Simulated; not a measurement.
The input, for the program:

```yaml
crystal:
  periodic: [false, false, false]
  atoms:
    - {symbol: As, position_ang: [0.000000, 0.000000, 0.000000]}
    - {symbol: As, position_ang: [0.000000, 0.000000, 2.089000]}
basis:
  gaussian: {orbitals: cc-pVDZ}
magnetization: {spin_polarized: false, initial_magnetization: 2}
correlation: {method: fic_mrcisd_q, electrons: outside_noble_gas, active_space: {window: {electrons: 8, orbitals: 6}, states: [{multiplicity: 3, weights: [0.5, 1]}]}}
scf: {lower_state_search: light}
```

```sh
$ dft run in.yaml --threads 1 --pin off --events-out ev --progress --plain --max-ram 2393MiB
```

The program prints:

```
1058 factors; integrals over basis functions are off by at most 1.5e-7 eV
mean field evaluation 1: about -121586.6790 eV, gradient 4.8e0 eV
mean field evaluation 2: about -121586.8003 eV, gradient 5.0e0 eV
mean field evaluation 4: about -121587.0033 eV, gradient 4.3e-1 eV
mean field evaluation 8: about -121587.0050 eV, gradient 8.1e-3 eV
mean field evaluation 16: about -121588.1291 eV, gradient 4.2e0 eV
mean field evaluation 32: about -121587.0050 eV, gradient 1.5e-2 eV
mean field evaluation 64: about -121587.6875 eV, gradient 1.4e-6 eV
mean field evaluation 96: about -121587.6875 eV, gradient 1.4e-6 eV
mean field evaluation 128: about -121587.7836 eV, gradient 2.2e0 eV
mean field evaluation 160: about -121587.6872 eV, gradient 2.1e-1 eV
...
mean field -121588.37871372 eV, -4468.2905021659 hartree, gradient 3.8e-7 eV, S^2 2.000000; 15 other end points of the search recorded, 0 dependent functions left out
reference -121588.37871372 eV, -4468.2905021659 hartree; 34, 32 occupied and 20, 22 virtual orbitals, 1058 factors
state -121589.43303876 eV, -4468.3292478967 hartree
state -121588.53040094 eV, -4468.2960765684 hartree
...
state -121589.43303876 eV, -4468.3292478967 hartree; corrected -121594.11755781 eV, -4468.5014007963 hartree
...
contracted CI cycle   7: correlation -4.34017320 eV, -0.1594984232 hartree, residual 3.85e-3 eV
contracted CI cycle   8: correlation -4.34017354 eV, -0.1594984359 hartree, residual 9.33e-4 eV
contracted CI cycle   1: correlation 0.00000000 eV, 0.0000000000 hartree, residual 1.43e1 eV
contracted CI cycle   2: correlation -4.16632686 eV, -0.1531096880 hartree, residual 2.68e0 eV
contracted CI cycle   3: correlation -4.33121612 eV, -0.1591692565 hartree, residual 5.71e-1 eV
contracted CI cycle   4: correlation -4.33935517 eV, -0.1594683613 hartree, residual 1.68e-1 eV
contracted CI cycle   5: correlation -4.34009634 eV, -0.1594955987 hartree, residual 5.28e-2 eV
contracted CI cycle   6: correlation -4.34016743 eV, -0.1594982112 hartree, residual 1.54e-2 eV
contracted CI cycle   7: correlation -4.34017320 eV, -0.1594984232 hartree, residual 3.85e-3 eV
contracted CI cycle   8: correlation -4.34017354 eV, -0.1594984359 hartree, residual 9.33e-4 eV
state -121588.53040094 eV, -4468.2960765684 hartree; corrected -121593.30345997 eV, -4468.4714832526 hartree
Total energy: -121593.57482591 eV, -4468.4814557672 hartree
```

The total printed last is the weighted mean of the 2 states, 0.543 eV above the lowest of them, and is no single state's energy.

Ran on 1 thread of Intel Xeon Platinum 8488C, shared host: 15 s wall, 0.25 GiB peak host memory.
